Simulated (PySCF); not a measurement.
C₂H₃N₃.
Structure used (PBE0-D3(BJ)/def2-SVP), in Å, numbered top down from 1:
```
atom  x, y, z in Å
C1    -0.8877    0.3151    0.5234
C2     0.1875    0.6998   -0.2461
N3     0.8351   -0.4647   -0.4701
N4     0.2190   -1.4916    0.1085
N5    -0.8226   -1.0273    0.7102
H6    -1.6898    0.9169    0.9441
H7     0.5291    1.6565   -0.6308
H8     1.6839   -0.6266   -0.9990
```

Computed with PySCF 2.14.0, PBE0-D3(BJ)/def2-SVP geometry optimisation, gas phase.

Take the most abundant isotopes and a rigid rotor. 

What are A, B and C (GHz)?

Ia = 49.76, Ib = 50.53, Ic = 100.29 u·Å²; 505379 MHz·u·Å²/I gives 10156, 10002 and 5039 MHz, that is A = 10.156, B = 10.002, C = 5.0393 GHz.

What kind of rotor is it?

A near-oblate asymmetric top. Ray's parameter κ = (2B − A − C)/(A − C) = 0.940; −1 is the prolate and +1 the oblate limit.

Is it planar, by Δ = Ic − Ia − Ib?

Planar: Δ = Ic − Ia − Ib = 0.00 u·Å². For a rigid frame Δ = −2 Σ m c², so it vanishes when all atoms lie in the ab plane; here none is more than 0.01 Å from it.

Predict some low-J microwave lines.

The dipole components are |μa| = 4.29 D, |μb| = 1.23 D, |μc| = 0.00 D; the mirror of this Cs structure is the ab plane, so μc vanishes by symmetry and there are no c-type lines. The squared components, which scale the intensities, stand as 1.00 : 0.08 (a : b). Some lines, for components of 0.1 D or more:

```json
{"type": "a", "branch": "Q", "J(Ka,Kc)": "2(2,0) ← 2(2,1)", "MHz": "4813", "lower level (cm⁻¹)": "1.857"}
{"type": "b", "branch": "Q", "J(Ka,Kc)": "2(2,0) ← 2(1,1)", "MHz": "5274", "lower level (cm⁻¹)": "1.841"}
{"type": "a", "branch": "Q", "J(Ka,Kc)": "2(1,1) ← 2(1,2)", "MHz": "14889", "lower level (cm⁻¹)": "1.345"}
{"type": "b", "branch": "Q", "J(Ka,Kc)": "2(1,1) ← 2(0,2)", "MHz": "14893", "lower level (cm⁻¹)": "1.345"}
{"type": "a", "branch": "R", "J(Ka,Kc)": "1(0,1) ← 0(0,0)", "MHz": "15042", "lower level (cm⁻¹)": "0.000"}
{"type": "b", "branch": "R", "J(Ka,Kc)": "1(1,1) ← 0(0,0)", "MHz": "15195", "lower level (cm⁻¹)": "0.000"}
{"type": "b", "branch": "Q", "J(Ka,Kc)": "2(2,1) ← 2(1,2)", "MHz": "15350", "lower level (cm⁻¹)": "1.345"}
{"type": "b", "branch": "R", "J(Ka,Kc)": "2(0,2) ← 1(1,1)", "MHz": "25117", "lower level (cm⁻¹)": "0.507"}
{"type": "a", "branch": "R", "J(Ka,Kc)": "2(1,2) ← 1(1,1)", "MHz": "25120", "lower level (cm⁻¹)": "0.507"}
{"type": "a", "branch": "R", "J(Ka,Kc)": "2(0,2) ← 1(0,1)", "MHz": "25270", "lower level (cm⁻¹)": "0.502"}
{"type": "b", "branch": "R", "J(Ka,Kc)": "2(1,2) ← 1(0,1)", "MHz": "25274", "lower level (cm⁻¹)": "0.502"}
{"type": "a", "branch": "R", "J(Ka,Kc)": "2(1,1) ← 1(1,0)", "MHz": "35047", "lower level (cm⁻¹)": "0.672"}
```

Estimate the classical rotational partition function at 50 K, 200 K and 298.15 K.

Point group Cs, symmetry number σ = 1; q = (√π/σ)·√((kT/h)³/(ABC)), k/h = 20836.6 MHz/K: 2630 at 50 K, 21100 at 200 K, 38400 at 298.15 K.

Not checked by PBE0-D3(BJ)/def2-SVP frequencies. Zero-point vibration and centrifugal distortion are left out. Quadrupole hyperfine structure (14N) is left out.

Timing: the PBE0-D3(BJ)/def2-SVP geometry optimisation behind this (8 atoms in its input) took 22 s of wall time on one thread of Arm Neoverse V1, with a peak memory of 0.36 GiB. The host was shared, so the time is rough.
